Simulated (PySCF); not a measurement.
# PH3 (phosphine): levels of theory compared

We compute a comparison of 6 runs (HF/3-21G, B3LYP/6-31G*, B3LYP/aug-cc-pVTZ, CAM-B3LYP/aug-cc-pVTZ, M06-L/aug-cc-pVTZ, wB97M-V/aug-cc-pVTZ) of PH3 (phosphine). Input form: a Python script.

The results are computed with PySCF 2.14.0.

1 further run of the same task is left out (set aside as unsound or not needed). Runs told in other sessions of the task aren't counted.

### 1 The molecule

PH3: 4 atoms, total charge 0, spin state singlet. As SMILES, `P`. The P1–H4 distance was set to 2.130 Å, away from the relaxed value. At this shape a bond of the SMILES string is far longer than usual.

Bond lengths: P1–H2 1.420 Å, P1–H3 1.420 Å. Angles: H2–P1–H3 93.1°. A long bond or contact: P1–H4 2.130 Å.

### 2 The energy at HF/3-21G (run 1)

input.xyz reads:

```xyz
4

P      0.504648    -1.001493    -0.180752
H      0.789548    -0.708993     1.179048
H     -0.846852    -1.337993     0.094848
H      0.028700     1.023500    -0.636900
```

input.py reads:

```python
from pyscf import gto, scf

mol = gto.Mole()
mol.atom = 'input.xyz'
mol.spin = 0
mol.max_memory = 1860
mol.charge = 0
mol.basis = '3-21g'
mol.verbose = 4
mol.build()

calc0 = scf.RHF(mol)
calc0.conv_tol = 1e-10
calc0.kernel()
if not calc0.converged:
    calc0 = calc0.newton().run(calc0.mo_coeff, calc0.mo_occ)

etot = calc0.e_tot
print('Final energy', etot)
```

The run is started by

```sh
$ OMP_NUM_THREADS=1 python input.py
```

The log of the run:

```text
PySCF version 2.14.0

[... 56 lines left out ...]
converged SCF energy = -340.628427315896
Final energy -340.6284273158961
```

Wall time 0.73 s (1 thread of Arm Neoverse V1, shared host); peak memory 0.099 GiB.

### 3 The energy at B3LYP/6-31G(d) (spherical functions) (run 2)

input.py reads:

```python
from pyscf import gto, dft

mol = gto.Mole()
mol.atom = '''
P      0.953647    -1.892547    -0.341572
H      1.492029    -1.339803     2.228078
H     -1.600318    -2.528440     0.179237
H      0.054235     1.934135    -1.203567
'''
mol.verbose = 3
mol.max_memory = 1860
mol.basis = '6-31g*'
mol.unit = 'bohr'
mol.charge = 0
mol.build()

calc0 = dft.RKS(mol)
calc0.xc = 'b3lyp'
calc0.grids.level = 5
calc0.conv_tol = 1e-10
calc0.kernel()
if not calc0.converged:
    calc0 = calc0.newton().run(calc0.mo_coeff, calc0.mo_occ)

energy = calc0.e_tot
print('Final energy', energy)
```

The run is started by

```sh
$ OMP_NUM_THREADS=1 python input.py
```

The log of the run:

```text
converged SCF energy = -343.066232903345
Final energy -343.06623290334517
```

Run time: 2.4 s. Hardware: 1 thread of Arm Neoverse V1, shared host; peak memory 0.19 GiB.

Runs 3 to 5 aren't shown in full; the table further down has their settings and results.

### 4 A single-point energy at wB97M-V/aug-cc-pVTZ (run 6)

run.py reads:

```python
from pyscf import gto, dft

system = gto.M(
    atom='''
P        0.504648      -1.001493      -0.180752
H        0.789548      -0.708993       1.179048
H       -0.846852      -1.337993       0.094848
H        0.028700       1.023500      -0.636900
''',
    basis='aug-cc-pvtz',
    spin=0,
    max_memory=1860,
    charge=0,
    verbose=4,
)

myscf = dft.RKS(system)
myscf.xc = 'wb97m-v'
myscf.conv_tol = 1e-10
myscf.grids.level = 5
myscf.nlcgrids.level = 1
myscf.kernel()
if not myscf.converged:
    myscf = myscf.newton().run(myscf.mo_coeff, myscf.mo_occ)

e_final = myscf.e_tot
print(f'total energy: {e_final:.8f} hartree')
```

The run is started by

```sh
$ OMP_NUM_THREADS=1 python run.py
```

The log of the run:

```text
PySCF version 2.14.0

[... 82 lines left out ...]
converged SCF energy = -343.042600472688
total energy: -343.04260047 hartree
```

It took 44 s on 1 thread of Arm Neoverse V1, shared host; peak memory 0.69 GiB.

### 5 All runs side by side

```
run                               level  integration grid  nlc grid  energy (Eh)  dipole moment (D)  HOMO energy (eV)  LUMO energy (eV)  wall time
  1                            HF/3-21G                 –         –  -340.628427               1.15            -10.24              1.41     0.73 s
  2  B3LYP/6-31G* (spherical functions)                 5         –  -343.066233               1.05             -7.60             -2.22      2.4 s
  3                   B3LYP/aug-cc-pVTZ                 5         –  -343.108745               0.86             -7.74             -2.54       11 s
  4               CAM-B3LYP/aug-cc-pVTZ                 5         –  -343.083408               0.89             -9.16             -1.29       20 s
  5                   M06-L/aug-cc-pVTZ                 5         –  -343.078599               0.83             -7.00             -2.80       26 s
  6                 wB97M-V/aug-cc-pVTZ                 5         1  -343.042600               0.89             -9.95             -0.56       44 s
```

### 6 Outcome

```
            quantity          value
 run 6: total energy  -343.04260 Eh
run 6: dipole moment         0.89 D
  run 6: HOMO energy       -9.95 eV
  run 6: LUMO energy       -0.56 eV
run 6: HOMO–LUMO gap        9.40 eV
```

What this shows: The dipole moment (its size) runs from 0.83 D (M06-L/aug-cc-pVTZ) to 1.15 D (HF/3-21G). The two ends differ in method and basis. The HOMO–LUMO gap runs from 4.20 eV (M06-L/aug-cc-pVTZ) to 11.64 eV (HF/3-21G). Totals of different functionals can't be ranked against each other. In all runs a closed-shell determinant meets a far-stretched bond; if it breaks into open shells, such a determinant describes it badly, and no broken-symmetry solution was shown. All runs together took 1.7 min, the longest 44 s.
